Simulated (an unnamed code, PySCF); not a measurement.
Complex: C2H4 (SMILES C=C) (first 6 atoms) with CH2O (SMILES C=O); geometry from B3LYP-D3(BJ)/def2-TZVP, rigid monomers moved along the line of their centres of mass till C2···C7 is 4.55 Å.
(charge 0, multiplicity 1):
```xyz
10

C     -0.64136    -0.46970     0.31486
C      0.20910     0.54510     0.24642
H     -0.35364    -1.42339     0.74033
H     -1.65579    -0.38898    -0.05692
H     -0.07440     1.49796    -0.18426
H      1.22467     0.46002     0.61345
C      0.07018     0.11051     4.77503
O      0.96250    -0.60373     5.13972
H      0.22725     1.18195     4.54771
H     -0.96549    -0.25740     4.64719
```

Monomers are frozen at their geometry in the pair; levels with a basis set take the counterpoise correction.

Frozen-core correlation. CBS(a, b) extrapolates the correlation energy as X⁻³ and adds the Hartree–Fock energy of set b.

Programs: unnamed code (Gaussian orbitals); PySCF for the dispersion terms. Values without a source in brackets are computed.

PBE/def2-TZVPPD gives -0.51 kcal/mol for the interaction energy.

**Question.** Predict the shift from PBE, with its sign, for: PBE-D3(BJ)/def2-TZVPPD, r2SCAN/def2-TZVPPD, B3LYP/def2-TZVPPD, wB97M-V/def2-TZVPPD, MP2/CBS(aug-cc-pVDZ, aug-cc-pVTZ), MP2/CBS(aug-cc-pVDZ, aug-cc-pVTZ) + ΔCCSD(T)/aug-cc-pVDZ.

**Answer.** PBE-D3(BJ)/def2-TZVPPD -0.29; r2SCAN/def2-TZVPPD -0.02; B3LYP/def2-TZVPPD 0.22; wB97M-V/def2-TZVPPD -0.19; MP2/CBS(aug-cc-pVDZ, aug-cc-pVTZ) -0.19; MP2/CBS(aug-cc-pVDZ, aug-cc-pVTZ) + ΔCCSD(T)/aug-cc-pVDZ -0.16 kcal/mol. 1 of 6 lie above PBE; the widest gap is to PBE-D3(BJ)/def2-TZVPPD.

The unnamed code is a quantum-chemistry and plane-wave program.
